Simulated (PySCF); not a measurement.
# Relatives of methyl acetate: ionisation energy (adiabatic, 0 K with zero-point energy, eV)

Energies: ωB97X-D3(BJ)/ma-def2-TZVP (PySCF, density fitting, integration grid level 2) on PBE0-D3(BJ)/def2-SVP structures. The prefix ma- adds one diffuse s and one diffuse p function on all atoms but H. ωB97X-D3(BJ) is ωB97X-V with D3(BJ) in place of VV10. Zero-point energies come from unscaled PBE0-D3(BJ)/def2-SVP harmonic frequencies.

Starting point: `COC(C)=O` (C3H6O2), 10.11.

| molecule | value | change |
| --- | --- | --- |
| 2-butanone, `CCC(C)=O` (C4H8O) | 9.44 | -0.68 |
| acetone, `CC(C)=O` (C3H6O) | 9.61 | -0.51 |
| `CC(=O)O` (C2H4O2) | 10.51 | 0.40 |

Gas phase, one low conformer a species, no spin-orbit coupling; the best conformer of a species may have been missed, which can turn small differences round.

Q: How does the value change on going from the starting point to N-methylacetamide, `CNC(C)=O` (C3H7NO)?

A: It falls by 0.71 to 9.41.

Differences come from unrounded values, so a last digit can differ from that of the printed terms.

Timing: 5 timed runs behind this (inputs of 8 to 13 atoms) needed 3 to 16 min of wall time each (median 10 min), on one thread of various Arm Neoverse and Intel Xeon processors. The hosts were shared, so the times are rough.
